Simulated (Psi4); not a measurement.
# OMP2/aug-cc-pVDZ (density fitting for correlation) run of AlClH4Si (SMILES [SiH3][AlH][Cl])

Aim: the energy change on altering one bond length of AlClH4Si at OMP2/aug-cc-pVDZ (density fitting for correlation), from 2 runs. 

Program for the calculation: Psi4 1.11.

**1. The structure to begin with**

AlClH4Si: 7 atoms, total charge 0, spin state singlet. As SMILES, `[SiH3][AlH][Cl]`. The shape is that of a PBE0-D4/def2-TZVP optimisation.

Bond lengths: Si1–Al2 2.446 Å, Al2–Cl3 2.104 Å, Si1–H4 1.490 Å, Si1–H5 1.490 Å, Si1–H6 1.489 Å, Al2–H7 1.581 Å. Angles: Si1–Al2–Cl3 116.2°, Si1–Al2–H7 127.5°, Cl3–Al2–H7 116.3°, Al2–Si1–H4 110.2°, Al2–Si1–H5 110.2°, Al2–Si1–H6 112.2°, H4–Si1–H5 107.8°, H4–Si1–H6 108.2°, H5–Si1–H6 108.1°.

**2. A single-point energy at OMP2/aug-cc-pVDZ (density fitting for correlation)**

The input, alclh4si.xyz:

```xyz
7
AlClH4Si
Si    -0.861200     0.582500    -0.311200
Al     1.094800    -0.612400     0.543100
Cl     1.783400    -2.223100    -0.622900
H     -2.012700    -0.351800    -0.455300
H     -0.567600     1.154700    -1.655100
H     -1.276600     1.696100     0.586300
H      1.901100    -0.314000     1.869500
```

The input, alclh4si.py:

```python
import psi4

psi4.set_memory('1600 MB')
psi4.set_num_threads(1)
psi4.set_output_file('alclh4si.out', False)

with open('alclh4si.xyz') as f:
    atoms = ''.join(f.readlines()[2:])
mol = psi4.geometry('0 1\n' + atoms + 'symmetry c1\nno_reorient\nno_com')

psi4.set_options({
    'puream': True,
    'e_convergence': 1e-09,
    'd_convergence': 1e-08,
    'scf_type': 'pk',
    'num_frozen_docc': 15,
})

e = psi4.energy('omp2/aug-cc-pVDZ')
print(f'total energy {e:.8f} hartree = {e * 27.211386:.5f} eV')
```

Run with:

```console
$ python alclh4si.py
```

alclh4si.out:

```text
Psi4 1.11 release

   => Loading Basis Set <=

    Name: AUG-CC-PVDZ
    Role: ORBITAL
    Keyword: BASIS

         ---------------------------------------------------------
                                   SCF
                              RHF Reference
                        1 Threads,   1525 MiB Core
         ---------------------------------------------------------

  ==> Geometry <==

    Molecular point group: c1
    Full point group: C1

    Geometry (in Angstrom), charge = 0, multiplicity = 1:

[... 87 lines left out ...]
                        Total Energy        Delta E     RMS |[F,P]|
[... 5 lines left out ...]
   @RHF iter   4:  -992.74627674938301   -9.28967e-04   3.70491e-05 DIIS
[... 4 lines left out ...]
   @RHF iter   9:  -992.74631616550994   -3.13662e-10   1.71785e-08 DIIS
[... 34 lines left out ...]
    Nuclear Repulsion Energy =            164.9899178916626852
[... 18 lines left out ...]
 Dipole Y            :         67.3931993          -66.9225720            0.4706273
[... 77 lines left out ...]
  MAX_MOGRAD_CONVERGENCE        => (empty)
[... 72 lines left out ...]
	Warning: cc_lambda option is changed to TRUE
[... 51 lines left out ...]
 ======================== DF-OMP2 ITERATIONS ARE CONVERGED ====================
[... 2 lines left out ...]
	Computing MP2 energy using optimized MOs...
	=======================================================================
	Nuclear Repulsion Energy (a.u.)    :   164.98991789166269
	DF-HF Energy (a.u.)                :  -992.74631616552006
	REF Energy (a.u.)                  :  -992.74330698298206
	DF-MP2 Correlation Energy (a.u.)   :    -0.32104517126891
	DF-MP2 Total Energy (a.u.)         :  -993.06736133678896
	=======================================================================

	=======================================================================
	================ DF-OMP2 FINAL RESULTS ================================
	=======================================================================
	Nuclear Repulsion Energy (a.u.)    :   164.98991789166269
	DF-HF Energy (a.u.)                :  -992.74631616552006
	REF Energy (a.u.)                  :  -992.74330698298206
	DF-OMP2 Correlation Energy (a.u.)  :    -0.32104517126811
	Edfomp2 - Eref (a.u.)              :    -0.32405435380610
	DF-OMP2 Total Energy (a.u.)        :  -993.06736133678817
	=======================================================================

	total time  =         31 seconds =       0.52 minutes
```

The script printed:

```text
total energy -993.06736134 hartree = -27022.73929 eV
```

Wall time 47 s (1 thread of Intel Xeon 6975P-C (Granite Rapids), shared host); peak memory 0.62 GiB.

**3. The distorted shape**

The input, alclh4si.xyz:

```xyz
7
AlClH4Si
Si    -0.362713    -0.753840    -1.388216
Al     1.593287    -1.948740    -0.533916
Cl     2.281887    -3.559440    -1.699916
H     -1.514213    -1.688140    -1.532316
H     -0.069113    -0.181640    -2.732116
H     -1.276600     1.696100     0.586300
H      2.399587    -1.650340     0.792484
```

The input, run.py:

```python
import numpy as np
from ase.calculators.psi4 import Psi4
from ase.io import read

a = read('alclh4si.xyz')
calc = Psi4(atoms=a, method='omp2', basis='aug-cc-pVDZ', memory='1600MB', num_threads=1, charge=0, multiplicity=1, label='calc')
calc.psi4.set_options({'puream': True, 'e_convergence': 1e-09, 'd_convergence': 1e-08, 'scf_type': 'pk', 'num_frozen_docc': 15})
a.calc = calc

print(f'energy: {a.get_potential_energy():.6f} eV')
```

Run with:

```console
$ python run.py
```

calc.dat:

```text
=> Loading Basis Set <=

    Name: AUG-CC-PVDZ
    Role: ORBITAL
    Keyword: BASIS

         ---------------------------------------------------------
                                   SCF
                              RHF Reference
                        1 Threads,   1525 MiB Core
         ---------------------------------------------------------

  ==> Geometry <==

    Molecular point group: c1
    Full point group: C1

    Geometry (in Angstrom), charge = 0, multiplicity = 1:

[... 89 lines left out ...]
   @RHF iter SAD:  -991.70655573036879   -9.91707e+02   0.00000e+00
[... 4 lines left out ...]
   @RHF iter   5:  -992.56141409107590   -1.33915e-04   1.49899e-05 DIIS
[... 4 lines left out ...]
   @RHF iter  10:  -992.56142409048346   -3.01725e-10   2.32626e-08 DIIS
[... 34 lines left out ...]
    Nuclear Repulsion Energy =            161.0142309808308028
[... 18 lines left out ...]
 Dipole Y            :         -8.3913033            7.4445722           -0.9467311
[... 77 lines left out ...]
  MAX_MOGRAD_CONVERGENCE        => (empty)
[... 72 lines left out ...]
	Warning: cc_lambda option is changed to TRUE
[... 51 lines left out ...]
 ======================== DF-OMP2 ITERATIONS ARE CONVERGED ====================
[... 2 lines left out ...]
	Computing MP2 energy using optimized MOs...
	=======================================================================
	Nuclear Repulsion Energy (a.u.)    :   161.01423098083080
	DF-HF Energy (a.u.)                :  -992.56142409050858
	REF Energy (a.u.)                  :  -992.55112078870491
	DF-MP2 Correlation Energy (a.u.)   :    -0.34760428394054
	DF-MP2 Total Energy (a.u.)         :  -992.90902837444912
	=======================================================================

	=======================================================================
	================ DF-OMP2 FINAL RESULTS ================================
	=======================================================================
	Nuclear Repulsion Energy (a.u.)    :   161.01423098083080
	DF-HF Energy (a.u.)                :  -992.56142409050858
	REF Energy (a.u.)                  :  -992.55112078870491
	DF-OMP2 Correlation Energy (a.u.)  :    -0.34760428370714
	Edfomp2 - Eref (a.u.)              :    -0.35790758551082
	DF-OMP2 Total Energy (a.u.)        :  -992.90902837421572
	=======================================================================

	total time  =         25 seconds =       0.42 minutes
```

On the terminal:

```text
energy: -27018.430858 eV
```

It took 38 s on 1 thread of Intel Xeon 6975P-C (Granite Rapids), shared host; peak memory 0.66 GiB.

**4. What came out**

At OMP2/aug-cc-pVDZ (density fitting for correlation), 15 core orbitals frozen:

| quantity | value |
| --- | --- |
| first shape: total energy | -993.06736 Eh |
| first shape: HOMO energy (Hartree–Fock orbitals) | -10.39 eV |
| first shape: LUMO energy (Hartree–Fock orbitals) | 0.42 eV |
| first shape: HOMO–LUMO gap (Hartree–Fock orbitals) | 10.82 eV |
| first shape: correlation energy (15 core orbitals frozen) | -321.0 mEh |
| distorted shape: total energy | -992.90903 Eh |
| distorted shape: HOMO energy (Hartree–Fock orbitals) | -8.00 eV |
| distorted shape: LUMO energy (Hartree–Fock orbitals) | -1.27 eV |
| distorted shape: HOMO–LUMO gap (Hartree–Fock orbitals) | 6.73 eV |
| distorted shape: correlation energy (15 core orbitals frozen) | -347.6 mEh |
| energy change with the Si1–H6 bond stretched from 1.489 to 3.277 Å | 4.308 eV |

One bond (distorted shape) is far stretched, which a spin-restricted single reference describes badly; perturbation theory on it can break down and give far too much correlation. With the Si1–H6 bond stretched from 1.489 to 3.277 Å the energy rises by 4.31 eV (99 kcal/mol). The first shape isn't relaxed at this level, so the change isn't measured from a minimum. A restricted reference can't describe the breaking bond well at this length.
